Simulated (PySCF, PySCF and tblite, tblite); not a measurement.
# cyclopropylmethylamine (C4H9N): a scan of pyramidal angle, part 4 of 4

PySCF and tblite. Atoms count from 0.

### Step 19. Couplings, coordinate held at 36: B3LYP/pcJ-1+6-31G*

What the job is given:

```
{"job": {"kind": "j", "xc": "B3LYP", "basis": {"default": "6-31G*", "H": "pcJ-1", "N": "pcJ-1"}, "nuclei": ["H", "N"], "every": 1, "pop": false}, "charge": 0, "multiplicity": 1}
N      2.119355    -0.022261     0.165408
C      0.856609    -0.742127     0.062830
C     -0.185036     0.148900    -0.571745
C     -1.636782    -0.198680    -0.453621
C     -1.085994     0.979609     0.291283
H      1.995898     0.799848     0.748457
H      2.821296    -0.607934     0.605536
H      1.030863    -1.615496    -0.575026
H      0.479904    -1.104258     1.035065
H      0.154376     0.588017    -1.500666
H     -2.282334    -0.019496    -1.299609
H     -1.898909    -1.079548     0.113283
H     -0.984917     0.895297     1.363423
H     -1.354946     1.970624    -0.041239
```

The program printed:

```text
coarse grid: 10992 points
cycle   1  E = -212.5382644593  dE =  5.456e-01  |g| = 4.810e-01  |ddm| = 2.930e+00
cycle   2  E = -212.5105883293  dE =  2.768e-02  |g| = 6.067e-01  |ddm| = 9.654e-01
cycle   3  E = -212.5974555236  dE = -8.687e-02  |g| = 4.359e-02  |ddm| = 5.311e-01
cycle   4  E = -212.5977122556  dE = -2.567e-04  |g| = 2.410e-02  |ddm| = 4.615e-02
cycle   5  E = -212.5978375548  dE = -1.253e-04  |g| = 5.072e-03  |ddm| = 2.216e-02
cycle   6  E = -212.5978431356  dE = -5.581e-06  |g| = 8.676e-04  |ddm| = 5.261e-03
final grid: 104176 points
cycle   7  E = -212.5715168391  dE = -4.350e-05  |g| = 6.905e-03  |ddm| = 1.968e-02
cycle   8  E = -212.5715108684  dE =  5.971e-06  |g| = 8.527e-03  |ddm| = 1.372e-02
cycle   9  E = -212.5715291945  dE = -1.833e-05  |g| = 4.064e-04  |ddm| = 7.703e-03
cycle  10  E = -212.5715292151  dE = -2.056e-08  |g| = 2.606e-04  |ddm| = 4.920e-04
cycle  11  E = -212.5715292301  dE = -1.495e-08  |g| = 3.709e-05  |ddm| = 2.175e-04
cycle  12  E = -212.5715292303  dE = -2.823e-10  |g| = 1.208e-05  |ddm| = 4.285e-05
converged SCF energy = -212.5715292303

Indirect spin-spin couplings (Hz)
  i      j    bonds     total        FC       PSO       DSO        SD
  0 N    5 H    1    -64.863   -61.471    -2.935    -0.254    -0.203
  0 N    6 H    1    -65.101   -61.618    -3.031    -0.235    -0.217
  0 N    7 H    2     -4.049    -4.017    -0.127     0.085     0.011
  0 N    8 H    2      0.510     0.454    -0.115     0.137     0.034
  0 N    9 H    3     -1.412    -1.429     0.030    -0.028     0.014
  0 N   10 H    4     -0.194    -0.244    -0.079     0.132    -0.002
  0 N   11 H    4      0.446     0.391    -0.048     0.111    -0.008
  5 H    6 H    2     -8.673    -9.562     5.362    -4.472         -
  5 H    7 H    3     16.657    17.191     3.181    -3.714         -
  5 H    8 H    3      2.569     2.773     0.610    -0.813         -
  5 H    9 H    4     -0.238    -0.166     0.312    -0.384         -
  5 H   10 H    5     -0.323     0.030     0.901    -1.254         -
  5 H   11 H    5     -0.256     0.027     0.714    -0.998         -
  5 H   12 H    5      0.169     0.004    -0.940     1.105         -
  6 H    7 H    3      2.267     2.375     0.641    -0.749         -
  6 H    8 H    3      2.477     2.675     0.574    -0.772         -
  6 H    9 H    4     -0.359    -0.179     1.859    -2.039         -
  6 H   11 H    5     -0.351    -0.146     0.860    -1.065         -
  6 H   13 H    5     -0.235     0.022     1.228    -1.485         -
  7 H    8 H    2    -10.787   -10.330     1.575    -2.033         -
  7 H    9 H    3      2.420     2.603     0.366    -0.549         -
  7 H   10 H    4     -0.568    -0.217     0.644    -0.995         -
  7 H   11 H    4     -0.405    -0.391    -0.067     0.053         -
  7 H   12 H    4     -1.105    -0.607     1.051    -1.550         -
  7 H   13 H    4      0.805     1.376     1.310    -1.881         -
  8 H    9 H    3      9.119    10.077     1.878    -2.836         -
  8 H   10 H    4     -0.823    -0.313     1.143    -1.653         -
  8 H   11 H    4      0.164    -0.282    -0.968     1.414         -
  8 H   13 H    4     -0.736    -0.223     1.110    -1.623         -
  9 H   10 H    3      9.515     9.554     0.276    -0.316         -
  9 H   11 H    3      4.700     5.588     1.895    -2.783         -
  9 H   12 H    3      4.351     5.230     1.884    -2.763         -
  9 H   13 H    3      8.702     8.730     0.248    -0.275         -
 10 H   11 H    2     -6.493    -5.852     2.388    -3.028         -
 10 H   12 H    3      5.049     5.934     1.934    -2.819         -
 10 H   13 H    3      9.727     9.803     0.424    -0.501         -
 11 H   12 H    3     10.311    10.349     0.296    -0.334         -
 11 H   13 H    3      5.196     6.086     1.942    -2.832         -
 12 H   13 H    2     -6.440    -5.811     2.347    -2.976         -
```

Run time: 8.5 s. Hardware: 1 thread of AMD EPYC 9R45, shared host; peak memory 0.78 GiB.

In short: HOMO -6.37 eV, LUMO 1.37 eV; dipole 1.24 D.

### Step 20. Couplings, coordinate held at 13.7: B3LYP/pcJ-1+6-31G*

What the job is given:

```
{"job": {"kind": "j", "xc": "B3LYP", "basis": {"default": "6-31G*", "H": "pcJ-1", "N": "pcJ-1"}, "nuclei": ["H", "N"], "every": 1, "pop": false}, "charge": 0, "multiplicity": 1}
N      2.070148    -0.052294     0.307355
C      0.837594    -0.761370     0.114586
C     -0.182499     0.137649    -0.549826
C     -1.641469    -0.191618    -0.470244
C     -1.096266     0.979236     0.289166
H      2.036829     0.840826     0.757231
H      2.933969    -0.553425     0.339023
H      1.043162    -1.622243    -0.530481
H      0.405515    -1.149514     1.059058
H      0.181145     0.574599    -1.471329
H     -2.261229    -0.003950    -1.333633
H     -1.932162    -1.067771     0.089503
H     -1.023449     0.894873     1.363273
H     -1.343238     1.973349    -0.050646
```

The program printed:

```text
coarse grid: 10992 points
cycle   1  E = -212.5314515020  dE =  5.772e-01  |g| = 4.927e-01  |ddm| = 2.950e+00
cycle   2  E = -212.5009878454  dE =  3.046e-02  |g| = 6.279e-01  |ddm| = 9.512e-01
cycle   3  E = -212.5925803102  dE = -9.159e-02  |g| = 3.637e-02  |ddm| = 5.276e-01
cycle   4  E = -212.5927401530  dE = -1.598e-04  |g| = 2.359e-02  |ddm| = 4.564e-02
cycle   5  E = -212.5928640953  dE = -1.239e-04  |g| = 4.302e-03  |ddm| = 2.183e-02
cycle   6  E = -212.5928680810  dE = -3.986e-06  |g| = 7.933e-04  |ddm| = 4.577e-03
final grid: 104176 points
cycle   7  E = -212.5667316972  dE = -4.417e-05  |g| = 6.721e-03  |ddm| = 1.992e-02
cycle   8  E = -212.5667261362  dE =  5.561e-06  |g| = 8.299e-03  |ddm| = 1.322e-02
cycle   9  E = -212.5667432912  dE = -1.715e-05  |g| = 3.587e-04  |ddm| = 7.362e-03
cycle  10  E = -212.5667433061  dE = -1.491e-08  |g| = 2.402e-04  |ddm| = 4.407e-04
cycle  11  E = -212.5667433187  dE = -1.259e-08  |g| = 3.541e-05  |ddm| = 2.006e-04
cycle  12  E = -212.5667433189  dE = -2.652e-10  |g| = 1.090e-05  |ddm| = 4.219e-05
converged SCF energy = -212.5667433189

Indirect spin-spin couplings (Hz)
  i      j    bonds     total        FC       PSO       DSO        SD
  0 N    5 H    1    -93.331   -89.728    -2.880    -0.303    -0.420
  0 N    6 H    1    -94.795   -91.108    -2.954    -0.285    -0.447
  0 N    7 H    2     -0.928    -0.874    -0.142     0.088    -0.000
  0 N    8 H    2      0.526     0.485    -0.114     0.118     0.036
  0 N    9 H    3     -1.149    -1.186     0.049    -0.013     0.001
  0 N   10 H    4     -0.530    -0.576    -0.080     0.134    -0.008
  0 N   11 H    4      0.469     0.405    -0.045     0.108     0.000
  0 N   12 H    4      0.157     0.169    -0.040     0.011     0.017
  5 H    6 H    2      7.498     6.289     7.211    -6.003         -
  5 H    7 H    3     14.446    14.892     3.385    -3.831         -
  5 H    8 H    3     -0.212     0.048     1.219    -1.479         -
  5 H    9 H    4     -0.155    -0.099     0.221    -0.278         -
  5 H   10 H    5     -0.344     0.002     0.898    -1.244         -
  5 H   11 H    5     -0.280     0.009     0.807    -1.096         -
  6 H    7 H    3      5.201     5.213     0.473    -0.485         -
  6 H    8 H    3     -1.577    -1.236     1.709    -2.050         -
  6 H    9 H    4     -0.398    -0.252     1.459    -1.605         -
  6 H   10 H    5      0.358     0.643     1.152    -1.438         -
  6 H   11 H    5     -0.256    -0.034     1.025    -1.247         -
  6 H   13 H    5     -0.224     0.017     1.279    -1.520         -
  7 H    8 H    2    -11.580   -11.141     1.538    -1.977         -
  7 H    9 H    3      2.688     2.850     0.344    -0.506         -
  7 H   10 H    4     -0.549    -0.199     0.651    -1.001         -
  7 H   11 H    4     -0.427    -0.397    -0.025    -0.005         -
  7 H   12 H    4     -1.121    -0.620     1.065    -1.566         -
  7 H   13 H    4      0.696     1.265     1.306    -1.874         -
  8 H    9 H    3      8.889     9.827     1.883    -2.821         -
  8 H   10 H    4     -0.821    -0.324     1.138    -1.635         -
  8 H   11 H    4      0.159    -0.309    -1.002     1.471         -
  8 H   13 H    4     -0.770    -0.258     1.124    -1.636         -
  9 H   10 H    3      9.366     9.400     0.264    -0.298         -
  9 H   11 H    3      4.626     5.512     1.896    -2.783         -
  9 H   12 H    3      4.347     5.224     1.886    -2.763         -
  9 H   13 H    3      8.770     8.791     0.240    -0.262         -
 10 H   11 H    2     -6.543    -5.908     2.391    -3.026         -
 10 H   12 H    3      5.120     6.003     1.938    -2.822         -
 10 H   13 H    3      9.784     9.859     0.423    -0.498         -
 11 H   12 H    3     10.334    10.372     0.299    -0.337         -
 11 H   13 H    3      5.170     6.059     1.943    -2.832         -
 12 H   13 H    2     -6.431    -5.804     2.348    -2.975         -
```

It took 8.4 s on 1 thread of AMD EPYC 9R45, shared host; peak memory 0.78 GiB.

This run: HOMO -5.74 eV, LUMO 1.56 eV; dipole 0.49 D.

### Step 21. Couplings, coordinate held at -13.9: B3LYP/pcJ-1+6-31G*

What the job is given:

```
{"job": {"kind": "j", "xc": "B3LYP", "basis": {"default": "6-31G*", "H": "pcJ-1", "N": "pcJ-1"}, "nuclei": ["H", "N"], "every": 1, "pop": false}, "charge": 0, "multiplicity": 1}
N      2.058705    -0.139765     0.495531
C      0.830936    -0.796749     0.155467
C     -0.173834     0.089645    -0.569996
C     -1.641425    -0.188604    -0.457895
C     -1.052829     1.010061     0.221960
H      2.068111     0.502303     1.262596
H      2.765466    -0.028716    -0.203019
H      1.069821    -1.658142    -0.477514
H      0.374979    -1.170156     1.078206
H      0.187891     0.457840    -1.523680
H     -2.265373    -0.035849    -1.325256
H     -1.953597    -1.018951     0.157649
H     -0.966826     0.988909     1.298396
H     -1.273920     1.989405    -0.175220
```

The program printed:

```text
coarse grid: 10992 points
cycle   1  E = -212.5305682229  dE =  5.715e-01  |g| = 4.939e-01  |ddm| = 2.947e+00
cycle   2  E = -212.5022613861  dE =  2.831e-02  |g| = 6.219e-01  |ddm| = 9.946e-01
cycle   3  E = -212.5924071094  dE = -9.015e-02  |g| = 3.579e-02  |ddm| = 5.460e-01
cycle   4  E = -212.5925630478  dE = -1.559e-04  |g| = 2.275e-02  |ddm| = 4.530e-02
cycle   5  E = -212.5926756820  dE = -1.126e-04  |g| = 4.754e-03  |ddm| = 2.259e-02
cycle   6  E = -212.5926805402  dE = -4.858e-06  |g| = 7.635e-04  |ddm| = 5.072e-03
final grid: 104176 points
cycle   7  E = -212.5667114885  dE = -4.298e-05  |g| = 6.775e-03  |ddm| = 1.865e-02
cycle   8  E = -212.5667059677  dE =  5.521e-06  |g| = 8.323e-03  |ddm| = 1.363e-02
cycle   9  E = -212.5667232739  dE = -1.731e-05  |g| = 3.279e-04  |ddm| = 7.579e-03
cycle  10  E = -212.5667232865  dE = -1.265e-08  |g| = 2.190e-04  |ddm| = 4.124e-04
cycle  11  E = -212.5667232973  dE = -1.075e-08  |g| = 3.366e-05  |ddm| = 1.881e-04
cycle  12  E = -212.5667232975  dE = -2.437e-10  |g| = 9.657e-06  |ddm| = 4.161e-05
converged SCF energy = -212.5667232975

Indirect spin-spin couplings (Hz)
  i      j    bonds     total        FC       PSO       DSO        SD
  0 N    5 H    1    -94.313   -90.660    -2.924    -0.296    -0.434
  0 N    6 H    1    -94.817   -91.096    -2.981    -0.291    -0.449
  0 N    7 H    2     -1.049    -1.019    -0.126     0.091     0.004
  0 N    8 H    2     -0.795    -0.760    -0.123     0.082     0.006
  0 N    9 H    3     -0.554    -0.574     0.004     0.028    -0.012
  0 N   10 H    4     -0.363    -0.425    -0.057     0.139    -0.019
  0 N   11 H    4      0.294     0.222    -0.030     0.102     0.000
  0 N   13 H    4     -0.183    -0.236    -0.036     0.083     0.006
  5 H    6 H    2      7.624     6.386     7.194    -5.956         -
  5 H    7 H    3     13.717    14.171     3.329    -3.784         -
  5 H    8 H    3      3.936     3.998     0.564    -0.626         -
  5 H    9 H    4     -0.309    -0.071     1.053    -1.291         -
  5 H   10 H    5     -0.423    -0.061     0.987    -1.349         -
  5 H   11 H    5     -0.221     0.003     0.656    -0.880         -
  5 H   12 H    5      0.181    -0.016    -0.916     1.113         -
  6 H    7 H    3      4.732     4.787     0.569    -0.624         -
  6 H    8 H    3     12.769    13.217     3.252    -3.700         -
  6 H   10 H    5     -0.186     0.112     0.873    -1.171         -
  6 H   11 H    5     -0.176     0.113     1.100    -1.389         -
  6 H   12 H    5     -0.179    -0.017     1.158    -1.321         -
  6 H   13 H    5     -0.236    -0.009     0.739    -0.966         -
  7 H    8 H    2    -15.303   -14.799     1.571    -2.075         -
  7 H    9 H    3      3.460     3.562     0.270    -0.372         -
  7 H   10 H    4     -0.565    -0.219     0.677    -1.022         -
  7 H   11 H    4     -0.228    -0.157     0.078    -0.149         -
  7 H   12 H    4     -0.912    -0.400     1.097    -1.609         -
  7 H   13 H    4      0.814     1.367     1.294    -1.848         -
  8 H    9 H    3      9.548    10.501     1.859    -2.812         -
  8 H   10 H    4     -0.811    -0.325     1.110    -1.596         -
  8 H   11 H    4      0.170    -0.328    -1.086     1.584         -
  8 H   13 H    4     -0.829    -0.315     1.147    -1.660         -
  9 H   10 H    3      9.072     9.103     0.262    -0.293         -
  9 H   11 H    3      4.420     5.305     1.896    -2.781         -
  9 H   12 H    3      4.329     5.213     1.877    -2.761         -
  9 H   13 H    3      8.753     8.774     0.247    -0.269         -
 10 H   11 H    2     -6.605    -5.975     2.387    -3.017         -
 10 H   12 H    3      5.070     5.955     1.935    -2.820         -
 10 H   13 H    3      9.635     9.714     0.424    -0.502         -
 11 H   12 H    3     10.208    10.243     0.300    -0.335         -
 11 H   13 H    3      5.103     5.991     1.940    -2.828         -
 12 H   13 H    2     -6.378    -5.754     2.340    -2.965         -
```

Wall time 8.6 s (1 thread of AMD EPYC 9R45, shared host); peak memory 0.78 GiB.

In short: HOMO -5.75 eV, LUMO 1.47 eV; dipole 0.61 D.

### Step 22. Couplings, coordinate held at -36.1: B3LYP/pcJ-1+6-31G*

What the job is given:

```
{"job": {"kind": "j", "xc": "B3LYP", "basis": {"default": "6-31G*", "H": "pcJ-1", "N": "pcJ-1"}, "nuclei": ["H", "N"], "every": 1, "pop": false}, "charge": 0, "multiplicity": 1}
N      2.091426    -0.216123     0.552875
C      0.832630    -0.846516     0.185243
C     -0.135769     0.067101    -0.542924
C     -1.612691    -0.173139    -0.462293
C     -1.006402     1.002681     0.241494
H      1.911383     0.596088     1.134904
H      2.574102     0.109858    -0.278629
H      1.070637    -1.710080    -0.444191
H      0.368931    -1.214389     1.104829
H      0.249987     0.435920    -1.487845
H     -2.212626     0.006149    -1.341795
H     -1.957318    -1.002266     0.137163
H     -0.945464     0.970234     1.319488
H     -1.195056     1.990606    -0.151395
```

The program printed:

```text
coarse grid: 10992 points
cycle   1  E = -212.5399601618  dE =  5.400e-01  |g| = 4.765e-01  |ddm| = 2.927e+00
cycle   2  E = -212.5166142500  dE =  2.335e-02  |g| = 5.887e-01  |ddm| = 9.962e-01
cycle   3  E = -212.5982516625  dE = -8.164e-02  |g| = 4.162e-02  |ddm| = 5.379e-01
cycle   4  E = -212.5984817025  dE = -2.300e-04  |g| = 2.255e-02  |ddm| = 4.300e-02
cycle   5  E = -212.5985877312  dE = -1.060e-04  |g| = 5.638e-03  |ddm| = 2.279e-02
cycle   6  E = -212.5985946048  dE = -6.874e-06  |g| = 8.275e-04  |ddm| = 5.855e-03
final grid: 104176 points
cycle   7  E = -212.5722050326  dE = -4.303e-05  |g| = 6.763e-03  |ddm| = 1.918e-02
cycle   8  E = -212.5721995740  dE =  5.459e-06  |g| = 8.260e-03  |ddm| = 1.379e-02
cycle   9  E = -212.5722168893  dE = -1.732e-05  |g| = 3.289e-04  |ddm| = 7.718e-03
cycle  10  E = -212.5722169030  dE = -1.366e-08  |g| = 2.126e-04  |ddm| = 4.370e-04
cycle  11  E = -212.5722169135  dE = -1.052e-08  |g| = 3.436e-05  |ddm| = 1.861e-04
cycle  12  E = -212.5722169138  dE = -2.671e-10  |g| = 8.413e-06  |ddm| = 4.025e-05
converged SCF energy = -212.5722169138

Indirect spin-spin couplings (Hz)
  i      j    bonds     total        FC       PSO       DSO        SD
  0 N    5 H    1    -65.558   -62.140    -2.956    -0.252    -0.211
  0 N    6 H    1    -65.791   -62.272    -3.047    -0.248    -0.225
  0 N    7 H    2     -3.344    -3.323    -0.117     0.088     0.009
  0 N    8 H    2     -2.926    -2.890    -0.122     0.078     0.008
  0 N    9 H    3     -0.342    -0.373    -0.026     0.041     0.016
  0 N   13 H    4     -0.282    -0.337    -0.047     0.090     0.012
  5 H    6 H    2     -8.606    -9.544     5.271    -4.333         -
  5 H    7 H    3     16.441    16.979     3.185    -3.723         -
  5 H    8 H    3      2.827     2.919     0.572    -0.663         -
  5 H    9 H    4     -0.374    -0.171     0.524    -0.727         -
  5 H   10 H    5     -0.336     0.033     0.897    -1.266         -
  5 H   11 H    5     -0.192     0.056     0.601    -0.849         -
  5 H   12 H    5      0.263     0.014    -1.224     1.474         -
  6 H    7 H    3      3.255     3.349     0.604    -0.698         -
  6 H    8 H    3     16.248    16.783     3.157    -3.691         -
  6 H   10 H    5     -0.389    -0.082     0.733    -1.041         -
  6 H   11 H    5     -0.294     0.034     1.018    -1.346         -
  6 H   13 H    5     -0.203     0.009     0.438    -0.650         -
  7 H    8 H    2    -14.718   -14.209     1.592    -2.102         -
  7 H    9 H    3      3.385     3.509     0.270    -0.394         -
  7 H   10 H    4     -0.589    -0.235     0.678    -1.032         -
  7 H   11 H    4     -0.246    -0.165     0.084    -0.165         -
  7 H   12 H    4     -0.995    -0.476     1.094    -1.612         -
  7 H   13 H    4      0.868     1.429     1.292    -1.853         -
  8 H    9 H    3      9.780    10.752     1.856    -2.827         -
  8 H   10 H    4     -0.812    -0.315     1.110    -1.608         -
  8 H   11 H    4      0.159    -0.315    -1.051     1.525         -
  8 H   13 H    4     -0.822    -0.304     1.143    -1.662         -
  9 H   10 H    3      9.182     9.205     0.242    -0.265         -
  9 H   11 H    3      4.373     5.260     1.888    -2.774         -
  9 H   12 H    3      4.408     5.290     1.880    -2.762         -
  9 H   13 H    3      8.671     8.689     0.237    -0.256         -
 10 H   11 H    2     -6.508    -5.862     2.388    -3.034         -
 10 H   12 H    3      5.085     5.973     1.931    -2.819         -
 10 H   13 H    3      9.733     9.810     0.416    -0.492         -
 11 H   12 H    3     10.273    10.315     0.298    -0.340         -
 11 H   13 H    3      5.150     6.041     1.939    -2.830         -
 12 H   13 H    2     -6.464    -5.836     2.336    -2.964         -
```

It took 8.2 s on 1 thread of AMD EPYC 9R45, shared host; peak memory 0.77 GiB.

Key values: HOMO -6.29 eV, LUMO 1.34 eV; dipole 1.47 D.

### Step 23. The scan in numbers

What the job is given:

```
{"job": {"smiles": "NCC1CC1", "charge": 0, "mult": 1, "motion": "pyramidal angle", "what": "nitrogen", "atoms": [0], "drives": [{"terms": [["t", [6, 1, 5, 0], 0.3333333333333333], ["t", [1, 5, 6, 0], 0.3333333333333333], ["t", [5, 6, 1, 0], 0.3333333333333333]], "values": [-1.3, -1, -0.7, -0.35, 0, 0.35, 0.7, 1, 1.3], "scaled": true}], "study": "scan", "seed": 570, "jobs": [{"kind": "nmr", "xc": "PBE0", "basis": "pcSseg-1", "every": 1}, {"kind": "j", "xc": "B3LYP", "basis": {"default": "6-31G*", "H": "pcJ-1", "N": "pcJ-1"}, "nuclei": ["H", "N"], "every": 1}], "xc": "PBE0", "basis": "pcSseg-1", "kind": "scan"}, "charge": 0, "multiplicity": 1}
N      2.087661    -0.218636     0.555676
C      0.828806    -0.847392     0.186272
C     -0.137116     0.066637    -0.544291
C     -1.613650    -0.173798    -0.463655
C     -1.007900     1.001701     0.240899
H      1.907474     0.591970     1.139914
H      2.570286     0.108834    -0.275196
H      1.065953    -1.712579    -0.441009
H      0.363042    -1.212816     1.105644
H      0.249444     0.435224    -1.488965
H     -2.214967     0.005366    -1.341883
H     -1.957931    -1.002802     0.135781
H     -0.946047     0.967302     1.318828
H     -1.195733     1.990516    -0.150180
```

The program printed:

```text
coordinate    xTB      DFT (kcal/mol)
    43.80    3.277    2.034
    36.00    1.326    0.570
    26.50    2.483    1.600
    13.70    5.322    3.925
    -0.40    6.532    5.391
   -13.90    4.485    3.859
   -26.60    1.349    1.330
   -36.10    0.000    0.000
   -43.90    1.783    1.109
```

Shieldings (ppm) of atoms that vary much, hydrogens weighed ten times:

| coordinate (°) | DFT energy (kcal/mol) | N0 | H8 | C2 | H5 | H9 |
| --- | --- | --- | --- | --- | --- | --- |
| 43.8 | 2.03 | 226.4 | 29.80 | 171.0 | 31.16 | 30.70 |
| 36.0 | 0.57 | 229.2 | 29.62 | 171.0 | 31.18 | 30.71 |
| 26.5 | 1.60 | 236.8 | 29.43 | 170.7 | 31.25 | 30.74 |
| 13.7 | 3.92 | 246.8 | 29.26 | 169.6 | 31.39 | 30.79 |
| -0.4 | 5.39 | 252.4 | 29.82 | 165.7 | 31.03 | 30.96 |
| -13.9 | 3.86 | 246.5 | 29.89 | 165.9 | 30.97 | 31.03 |
| -26.6 | 1.33 | 235.1 | 30.01 | 166.3 | 30.90 | 31.10 |
| -36.1 | 0.00 | 224.7 | 30.11 | 166.3 | 30.91 | 31.14 |
| -43.9 | 1.11 | 217.7 | 30.21 | 166.3 | 30.94 | 31.16 |

Couplings (Hz) that vary most among those listed at every point:

| coordinate (°) | N0–H6 | N0–H5 | H5–H6 | H6–H8 | H5–H8 | H5–H7 |
| --- | --- | --- | --- | --- | --- | --- |
| 43.8 | -53.2 | -52.9 | -15.5 | 4.1 | 3.3 | 15.9 |
| 36.0 | -65.1 | -64.9 | -8.7 | 2.5 | 2.6 | 16.7 |
| 26.5 | -79.4 | -79.0 | -0.7 | 0.1 | 1.3 | 16.1 |
| 13.7 | -94.8 | -93.3 | 7.5 | -1.6 | -0.2 | 14.4 |
| -0.4 | -101.3 | -100.5 | 10.8 | 9.3 | 5.4 | 11.4 |
| -13.9 | -94.8 | -94.3 | 7.6 | 12.8 | 3.9 | 13.7 |
| -26.6 | -80.1 | -79.7 | -0.4 | 15.3 | 3.1 | 15.7 |
| -36.1 | -65.8 | -65.6 | -8.6 | 16.2 | 2.8 | 16.4 |
| -43.9 | -53.7 | -53.6 | -15.6 | 15.8 | 2.8 | 15.9 |

### Step 24. Results

The summary covers parts 1 to 4.

| quantity | value |
| --- | --- |
| energy range along the scan | DFT 5.39, xTB 6.53 kcal/mol |
| range of σ(N0) | 217.7 to 252.4 ppm |

What this shows: The coupling N0–H6 swings from -101.3 to -53.2 Hz along the coordinate. The DFT energy changes by 5.39 kcal/mol over the points computed, against kT of 0.59 kcal/mol at 298 K.
